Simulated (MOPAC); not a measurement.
# PM6-D3 run of [OF2]+ (SMILES F[O+]F)

What is the vertical ionisation energy of [OF2]+ at PM6-D3? 

The results are computed with MOPAC 23.2.5.

11 further runs of the same task are left out: 11 set aside as unsound or not needed.

**1. The system as given**

The species is [OF2]+ (3 atoms), meant as a doublet with charge +1. As SMILES, `F[O+]F`. Geometry: optimised at PM6-D3.

Bond lengths: F1–O2 1.427 Å, O2–F3 1.426 Å. Angles: F1–O2–F3 98.3°.

**2. The harmonic vibrations at PM6-D3**

Contents of run.mop:

```
PM6-D3 FORCE CHARGE=1 THERMO DOUBLET AUX(PRECISION=6) T=10M THREADS=1
F2O frequencies

F      0.943709 1    -0.377714 1     0.478023 1
O     -0.004262 1     0.608671 1     0.073849 1
F     -0.945049 1    -0.256658 1    -0.559307 1
```

Started as:

```bash
$ mopac run.mop
```

run.out (excerpt; [...] marks lines left out):

```text
MOPAC v23.2.5
PM6-D3 CALCULATION RESULTS
[...]
           Empirical Formula: O F2  =     3 atoms
      MOLECULAR POINT GROUP   :   C2v
[...]
 DIPOLE           X         Y         Z       TOTAL
 POINT-CHG.     5.460     1.610     0.000     5.692
 HYBRID         0.003    -0.003    -0.000     0.004
 SUM            5.462     1.607    -0.000     5.694
          GRADIENT NORM =   0.06116
[...]
          ZERO POINT ENERGY       3.250 KCAL/MOL
[...]
 FREQUENCY           427.56         F 1 -- F 3         +49.9% (106.3%)    100.0%
[...]
 FREQUENCY           904.22         O 2 -- F 3         +44.2% ( 82.5%)     81.3%
[...]
 FREQUENCY           941.43         O 2 -- F 3         +42.0% ( 79.7%)     73.8%
[...]
   TEMP. (K)   PARTITION FUNCTION   H.O.F.    ENTHALPY  HEAT CAPACITY ENTROPY
                                   KCAL/MOL   CAL/MOLE    CAL/K/MOL  CAL/K/MOL
 298.00  VIB.     0.1173D+01                   239.8418     2.3488     1.1211
         ROT.     0.5843D+04                   888.2803     2.9808    20.2157
         INT.     0.6851D+04                  1128.1221     5.3296    21.3368
         TRA.     0.3836D+27                  1480.4672     4.9680    37.8788
         TOT.                      254.430    2608.5893    10.2976    59.2157
 200.00  VIB.     0.1051D+01                    66.1068     1.1844     0.4297
         ROT.     0.3212D+04                   596.1613     2.9808    19.0270
[...]
           FORCE CONSTANT IN CARTESIAN COORDINATES (Millidynes/A)
    ATOM   CHEMICAL       X               Y               Z
   NUMBER   SYMBOL  FORCE CONSTANT  FORCE CONSTANT  FORCE CONSTANT
      1       F        4.504547        0.624178        0.007397
      2       O        4.563369        4.602076        0.012056
      3       F        0.783239        4.345485        0.007397
[...]
 * JOB ENDED NORMALLY *
[...]
```

Run time: 0.06 s. Hardware: 1 thread of Arm Neoverse V1, shared host.

**3. Singlet [OF2]2+: a single-point energy at PM6-D3**

Contents of mol.mop:

```
CHARGE=2 DISP 1SCF PM6-D3 AUX(PRECISION=6) T=10M THREADS=1
energy of F2O

F      0.943709 +1    -0.377714 +1     0.478023 +1
O     -0.004262 +1     0.608671 +1     0.073849 +1
F     -0.945049 +1    -0.256658 +1    -0.559307 +1
```

Started as:

```bash
$ mopac mol.mop
```

mol.out (excerpt; [...] marks lines left out):

```text
MOPAC v23.2.5
PM6-D3 CALCULATION RESULTS
[...]
           Empirical Formula: O F2  =     3 atoms
      MOLECULAR POINT GROUP   :   C2v
[...]
     SCF FIELD WAS ACHIEVED
[...]
                              SUM =        781.06433 KCAL/MOL = FINAL HEAT OF FORMATION
          TOTAL ENERGY            =      -1193.79056 EV
          ELECTRONIC ENERGY       =      -2138.42378 EV
          CORE-CORE REPULSION     =        944.63323 EV
          COSMO AREA              =         65.64 SQUARE ANGSTROMS
          COSMO VOLUME            =         46.39 CUBIC ANGSTROMS
          IONIZATION POTENTIAL    =         32.306297 EV
          HOMO LUMO ENERGIES (EV) =        -32.306-22.134
          NO. OF FILLED LEVELS    =          9
          MOLECULAR WEIGHT        =         53.9962         POINT GROUP:  C2v
[...]
                             CARTESIAN COORDINATES
   1    F        0.943709000    -0.377714000     0.478023000
   2    O       -0.004262000     0.608671000     0.073849000
   3    F       -0.945049000    -0.256658000    -0.559307000
           Empirical Formula: O F2  =     3 atoms
      MOLECULAR POINT GROUP   :   C2v
[...]
              NET ATOMIC CHARGES AND DIPOLE CONTRIBUTIONS
  ATOM NO.   TYPE          CHARGE      No. of ELECS.   s-Pop       p-Pop
    1          F           0.478309        6.5217     1.99804     4.52365
    2          O           1.043336        4.9567     1.99474     2.96192
    3          F           0.478356        6.5216     1.99804     4.52360
 DIPOLE           X         Y         Z       TOTAL
 POINT-CHG.    -0.008     2.004     0.248     2.020
 HYBRID         0.000    -0.001    -0.000     0.001
 SUM           -0.008     2.004     0.248     2.019
[...]
 * JOB ENDED NORMALLY *
[...]
```

It took 0.04 s on 1 thread of Arm Neoverse V1, shared host.

**4. Outcome**

At PM6-D3:

| quantity | value |
| --- | --- |
| run 2, PM6-D3: heat of formation | 254.4 kcal/mol |
| run 2, PM6-D3: lowest harmonic wavenumber | 428 cm⁻¹ |
| run 2, PM6-D3: highest harmonic wavenumber | 941 cm⁻¹ |
| run 2, PM6-D3: zero-point energy | 13.6 kJ/mol |
| singlet [OF2]2+: total energy | -43.87099 Eh |
| singlet [OF2]2+: HOMO energy | -32.31 eV |
| singlet [OF2]2+: LUMO energy | -22.13 eV |
| singlet [OF2]2+: HOMO–LUMO gap | 10.17 eV |
| singlet [OF2]2+: dispersion energy | -0.26 kJ/mol |
| singlet [OF2]2+: heat of formation | 781.1 kcal/mol |
| vertical ionisation energy (to the singlet dication) | 22.837 eV |

What this shows: The vertical ionisation energy comes to 22.84 eV (2203 kJ/mol). Only the singlet of the ionised species was computed; a triplet could lie lower. All 3 modes (run 2, PM6-D3) are real, so the shape is a minimum at this level.
